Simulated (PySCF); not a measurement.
Molecule: `C(CC)(=O)OC`, C$_{4}$H$_{8}$O$_{2}$.

Structure with atom numbers: `[CH3:1][CH2:2][C:3](=[O:4])[O:5][CH3:6]`; H(Xn) means a hydrogen on atom n.

Geometry PBE0-D3(BJ)/def2-SVP throughout; GIAO in PySCF 2.14, gas phase, one conformer, non-relativistic; equivalent atoms averaged; basis pcSseg-1.

For orientation, wB97X-D gives these absolute shieldings σ: C3 4.6, C6 132.2, C2 156.0, C1 174.6, O4 -102.4, O5 154.4, H(C6) 27.78, H(C2) 29.25, H(C1) 30.32 ppm.

A run gave: C3 14.9, C6 131.9, C2 155.4, C1 173.3, O4 -78.2, O5 144.5, H(C6) 27.58, H(C2) 28.98, H(C1) 30.18 ppm (absolute shieldings σ).

Task: Which functional was used in that run?
A. KT2
B. LC-wPBE
C. KT3
D. BP86

Result: A. C1 tells them apart best: KT2 gives 173.3, LC-wPBE gives 179.4, BP86 gives 169.7, KT3 gives 171.2 ppm.

Run times: 5 timed runs behind this (inputs of 14 atoms) took 15 to 25 s of wall time each (median 18 s), on one thread of Arm Neoverse V1 or Arm Neoverse V2 (where recorded). Some hosts were shared with other jobs.
